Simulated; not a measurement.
The same path of BH₆N (8 atoms, charge 0, multiplicity 1) was run twice with different band settings. Lost on the way: B1–H2, N5–H8. Made: H2–H8.

Method: RKS r2SCAN-D4/def2-SVP.

Relaxed end points:

```xyz
8
Properties=species:S:1:pos:R:3
B 0.039 -0.125 0.161
H 0.252 0.637 1.095
H 0.938 -0.138 -0.669
H -1.074 0.009 -0.330
N 0.040 -1.631 0.823
H -0.141 -2.348 0.118
H 0.940 -1.847 1.257
H -0.678 -1.721 1.544
```

```xyz
8
Properties=species:S:1:pos:R:3
B 0.150 -0.595 -0.858
H -0.436 -0.341 3.449
H 1.154 0.009 -1.155
H -0.906 -0.398 -1.414
N 0.210 -1.546 0.157
H -0.589 -2.093 0.457
H 1.060 -1.772 0.661
H -0.328 -0.427 2.702
```

Common settings: movable images 7; climbing image yes; spring 5.0 eV/Å²; optimiser quadratic models (default); start path through a guess of the saddle point; iteration limit 60; end points relaxed.

| run | force threshold |
| --- | --- |
| 1 | 0.05 eV/Å |
| 2 | 0.5 eV/Å |

(1) What does each run give, and how far can it be trusted?

Answers

(1) Run 1: converged after 16 iterations, highest image 1.582 eV above the first end. A vibrational analysis at the climbing image gives one clearly imaginary mode, 1249i cm⁻¹: a first-order saddle point.
Run 2: converged after 10 iterations, highest image 1.600 eV above the first end. The threshold of 0.5 eV/Å is loose, so the images may lie well off the minimum-energy path. The order of the stationary point at the top wasn't checked.
The orbitals stay closed-shell, which can raise the energy where a bond breaks towards radicals; this wasn't checked here.

Wall-clock times: r2SCAN-D4/def2-SVP relaxation (2 runs, 8 atoms), 17 to 33 s each; r2SCAN-D4/def2-SVP vibrational analysis, 44 s; r2SCAN-D4/def2-SVP path search (2 runs, 8 atoms), 1.9 to 2.9 min each. They ran on one thread of Arm Neoverse V2. Launch command: `dft run input.yaml --threads 1 --pin off --max-ram 2048MiB --backend cpu --events-out ev --progress --plain --runs-dir out`. This isn't a like-for-like benchmark. The hosts were shared, so the times are rough. The program was a development build.
